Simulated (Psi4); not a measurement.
**CClO+ (SMILES [O+]#CCl) at wB97X/def2-TZVPP**

Aim: the energy change on altering one bond length of CClO+ at wB97X/def2-TZVPP, from 2 runs. 

Program for the calculation: Psi4 1.11.

3 further runs of the same task are left out: 3 set aside as unsound or not needed.

## (1) The structure to begin with

CClO+: 3 atoms, total charge +1, spin state singlet. SMILES: `[O+]#CCl`. Geometry: relaxed at GFN2-xTB.

Bond lengths: O1–C2 1.122 Å, C2–Cl3 1.528 Å. Angles: O1–C2–Cl3 179.7°.

## (2) Energy and gradient at wB97X/def2-TZVPP

Contents of job.in:

```
memory 1600 mb

molecule {
  1 1
  O     -0.677350     1.027910    -0.255880
  C     -0.074560     0.109500    -0.028570
  Cl     0.751910    -1.137410     0.284450
  symmetry c1
}

set {
  basis                def2-TZVPP
  puream               true
  e_convergence        1e-09
  d_convergence        1e-08
  scf_type             pk
  dft_radial_points    99
  dft_spherical_points 590
}

energy_value, wavefunction = gradient('wb97x', return_wfn=True)
oeprop(wavefunction, 'LOWDIN_CHARGES', 'MAYER_INDICES', 'WIBERG_LOWDIN_INDICES')
```

The run is started by

```console
$ psi4 -n 1 job.in job.out
```

job.out (excerpt; [...] marks lines left out):

```text
[...]
  Running in c1 symmetry.
[...]
  Nuclear repulsion =   85.114987379012092
[...]
  Multiplicity = 1
[...]
  Nalpha       = 15
  Nbeta        = 15
[...]
    Number of basis functions: 104
[...]
   @RKS iter   1:  -573.07940938544425    2.80857e-01   5.06119e-03 DIIS/ADIIS
[...]
   @RKS iter  11:  -573.19010453235705   -9.09495e-13   1.99486e-09 DIIS
[...]
    Orbital Energies [Eh]
    ---------------------
    Doubly Occupied:
       1A   -101.887579     2A    -19.603529     3A    -10.758060
       4A     -9.934950     5A     -7.697182     6A     -7.686042
       7A     -7.686042     8A     -1.595614     9A     -1.400871
      10A     -1.011224    11A     -0.935003    12A     -0.917399
      13A     -0.917398    14A     -0.775175    15A     -0.775174
[...]
  @RKS Final Energy:  -573.19010453235705
   => Energetics <=
    Nuclear Repulsion Energy =             85.1149873790120921
    One-Electron Energy =                -948.1026846996328459
    Two-Electron Energy =                 321.2314483065711670
    DFT Exchange-Correlation Energy =     -31.4338555183075492
    Empirical Dispersion Energy =           0.0000000000000000
    VV10 Nonlocal Energy =                  0.0000000000000000
    Total Energy =                       -573.1901045323571680
[...]
 Multipole Moments:
 ------------------------------------------------------------------------------------
     Multipole            Electronic (a.u.)      Nuclear  (a.u.)        Total (a.u.)
 ------------------------------------------------------------------------------------
 L = 1.  Multiply by 2.5417464519 to convert [e a0] to [Debye]
 Dipole X            :          0.7412446           -0.5093076            0.2319370
 Dipole Y            :         -1.0682577            0.7311386           -0.3371191
 Dipole Z            :         -0.0000000           -0.0000000           -0.0000000
 Magnitude           :                                                    0.4091993
[...]
  -Total Gradient:
     Atom            X                  Y                   Z
    ------   -----------------  -----------------  -----------------
       1       -0.005942026694     0.009157878065    -0.000000000002
       2        0.023163256161    -0.034214504888     0.000000000005
       3       -0.017232053289     0.025072064419    -0.000000000003
[...]
```

Wall time 18 s (1 thread of AMD EPYC 9R45 (Zen 5), shared host); peak memory 0.75 GiB.

## (3) The distorted shape: the energy at wB97X/def2-TZVPP

Contents of calc.inp:

```
memory 1600 mb

molecule system {
  1 1
  O     -0.858198     1.303450    -0.324077
  C     -0.074560     0.109500    -0.028570
  Cl     0.751910    -1.137410     0.284450
  symmetry c1
}

set {
  puream true
  e_convergence 1e-09
  d_convergence 1e-08
  scf_type pk
  dft_radial_points 99
  dft_spherical_points 590
}

energy_value, wavefunction = energy('wb97x/def2-TZVPP', return_wfn=True)
```

The run is started by

```console
$ psi4 -n 1 calc.inp calc.out
```

calc.out (excerpt; [...] marks lines left out):

```text
[...]
  Running in c1 symmetry.
[...]
  Nuclear repulsion =   76.829488748321012
[...]
  Multiplicity = 1
[...]
  Nalpha       = 15
  Nbeta        = 15
[...]
    Number of basis functions: 104
[...]
   @RKS iter   1:  -572.82355651103103    3.32953e-02   6.50971e-03 DIIS/ADIIS
[...]
   @RKS iter  12:  -573.05113566671798   -3.00133e-11   6.44387e-09 DIIS
[...]
    Orbital Energies [Eh]
    ---------------------
    Doubly Occupied:
       1A   -101.921544     2A    -19.591605     3A    -10.808196
       4A     -9.967225     5A     -7.728309     6A     -7.719129
       7A     -7.719129     8A     -1.441837     9A     -1.392740
      10A     -1.041296    11A     -0.884364    12A     -0.866922
      13A     -0.866922    14A     -0.731617    15A     -0.731617
[...]
  @RKS Final Energy:  -573.05113566671798
   => Energetics <=
    Nuclear Repulsion Energy =             76.8294887483210118
    One-Electron Energy =                -931.7225545189169225
    Two-Electron Energy =                 313.0672352217574712
    DFT Exchange-Correlation Energy =     -31.2253051178794685
    Empirical Dispersion Energy =           0.0000000000000000
    VV10 Nonlocal Energy =                  0.0000000000000000
    Total Energy =                       -573.0511356667178688
[...]
 Multipole Moments:
 ------------------------------------------------------------------------------------
     Multipole            Electronic (a.u.)      Nuclear  (a.u.)        Total (a.u.)
 ------------------------------------------------------------------------------------
 L = 1.  Multiply by 2.5417464519 to convert [e a0] to [Debye]
 Dipole X            :          1.1168318           -0.5545069            0.5623249
 Dipole Y            :         -1.6081704            0.7965102           -0.8116602
 Dipole Z            :         -0.0000000           -0.0000000           -0.0000000
 Magnitude           :                                                    0.9874217
[...]
```

It took 9.3 s on 1 thread of AMD EPYC 9R45 (Zen 5), shared host; peak memory 0.75 GiB.

## (4) Outcome

Level: wB97X/def2-TZVPP.

| quantity | value |
| --- | --- |
| first shape: total energy | -573.19010 Eh |
| first shape: HOMO energy | -21.09 eV |
| first shape: LUMO energy | -6.54 eV |
| first shape: HOMO–LUMO gap | 14.56 eV |
| first shape: largest force on an atom | 2.125 eV/Å |
| distorted shape: total energy | -573.05114 Eh |
| distorted shape: HOMO energy | -19.91 eV |
| distorted shape: LUMO energy | -8.60 eV |
| distorted shape: HOMO–LUMO gap | 11.31 eV |
| energy change with the O1–C2 bond stretched from 1.122 to 1.458 Å | 3.782 eV |

In words: With the O1–C2 bond stretched from 1.122 to 1.458 Å the energy rises by 3.78 eV (365 kJ/mol). The first shape isn't relaxed at this level, so the change isn't measured from a minimum. The largest force (first shape) is 2.12 eV/Å: the shape isn't a stationary point for this species at this level.
